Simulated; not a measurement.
Geometry optimisation, RKS B3LYP-D4/def2-SVP.

input.yaml

```yaml
crystal:
  periodic: [false, false, false]
  atoms:
    - { symbol: C, position_ang: [0.0947, -1.2202, -0.6356] }
    - { symbol: C, position_ang: [0.405, -0.0218, 0.2189] }
    - { symbol: F, position_ang: [1.5682, -0.0518, 0.8464] }
    - { symbol: C, position_ang: [-0.2761, 1.0332, 0.3961] }
    - { symbol: "N", position_ang: [-1.0375, 1.9506, 0.5394] }
    - { symbol: H, position_ang: [-0.8721, -1.6384, -0.2945] }
    - { symbol: H, position_ang: [0.873, -1.9195, -0.6307] }
    - { symbol: H, position_ang: [-0.0638, -0.8361, -1.6895] }
    - { symbol: H, position_ang: [-0.6028, 2.6578, 1.2325] }
basis:
  gaussian: { orbitals: def2-SVP }
hamiltonian:
  xc: b3lyp
  dispersion: d4
relax:
  f_tol: 0.015
  max_steps: 40
output:
  orbitals: {}
```

Launched with:

```bash
$ dft run input.yaml --threads 1 --pin off --max-ram 2048MiB --backend cpu --events-out ev --progress --plain --runs-dir out
```

Where does it end, and by what steps?

It converged. After 18 steps the energy has fallen by 2.117 eV; H7 moved furthest, 0.88 Å.

```tsv
step	energy less start (eV)	largest force component (eV/Å)	accepted
0	0.0000	4.044	yes
1	-0.8469	2.450	yes
2	-1.2883	2.424	yes
3	-1.6679	2.966	yes
4	-1.9797	0.865	yes
5	-2.0080	0.556	yes
6	-2.0158	0.146	yes
7	-2.0303	0.148	yes
8	-2.0318	0.595	yes
9	-2.0635	0.298	yes
10	-2.0869	0.370	yes
11	-2.0979	0.684	yes
12	-2.1095	0.229	yes
13	-2.1093	0.365	no
14	-2.1143	0.098	yes
15	-2.1166	0.047	yes
16	-2.1160	0.077	no
17	-2.1169	0.019	yes
18	-2.1170	0.010	yes
```

```xyz
9
Properties=species:S:1:pos:R:3
C 0.036 -1.172 -0.591
C 0.572 0.088 -0.001
F 1.921 0.124 0.141
C -0.146 1.116 0.420
N -0.820 2.122 0.648
H -1.058 -1.129 -0.683
H 0.303 -2.043 0.032
H 0.463 -1.335 -1.595
H -1.183 2.182 1.611
```

Whether the end is a true minimum wasn't checked by a vibrational analysis.

Run time: 2.5 min on 1 thread of Intel(R) Xeon(R) Processor @ 2.50GHz (Skylake/Cascade Lake) (shared host), peak memory 0.19 GiB.
